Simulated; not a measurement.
The input, for the program:

```yaml
crystal:
  periodic: [false, false, false]
  atoms:
    - {symbol: Al, position_ang: [0.058135, 0.092227, 1.881599]}
    - {symbol: As, position_ang: [0.016062, -0.047512, -0.695616]}
    - {symbol: H, position_ang: [-1.091638, 1.087023, 1.230058]}
    - {symbol: H, position_ang: [-0.486338, -1.297543, 2.448035]}
    - {symbol: H, position_ang: [0.248803, 1.377499, -1.155199]}
    - {symbol: H, position_ang: [-1.420944, -0.104175, -1.185263]}
basis:
  gaussian: {orbitals: def2-TZVP}
magnetization: {spin_polarized: false, initial_magnetization: 2}
hamiltonian: {pseudopotentials: {relativity: scalar}}
correlation: {active_space: {ras: {orbitals: [5, 2, 83], electrons: 12, max_holes: 2, max_particles: 2}, fixed_orbitals: true}}
output: {forces: true}
```

```sh
$ dft run in.yaml --threads 1 --pin off --events-out ev --progress --plain --max-ram 2393MiB
```

The program prints:

```
754 factors; integrals over basis functions are off by at most 1.2e-3 eV
mean field evaluation 1: about -67978.9185 eV, gradient 1.1e1 eV
mean field evaluation 2: about -67978.9279 eV, gradient 1.1e1 eV
mean field evaluation 4: about -67980.1236 eV, gradient 2.2e0 eV
mean field evaluation 8: about -67980.1529 eV, gradient 2.4e-1 eV
mean field -67980.15560936 eV, -2498.2246400395 hartree, gradient 4.8e-6 eV, S^2 2.000000; 0 other end points of the search recorded, 0 dependent functions left out
reference -67980.15560936 eV, -2498.2246400395 hartree; 26, 24 occupied and 83, 85 virtual orbitals, 754 factors
Error: with the densities for the forces the run needs 5.17 GiB of the host's memory, and 2.33 GiB are given
refused for memory
```

The run gave no result to rely on (out of memory).

Ran on 1 thread of Arm Neoverse V2, shared host: 1.5 s wall, 0.29 GiB peak host memory.
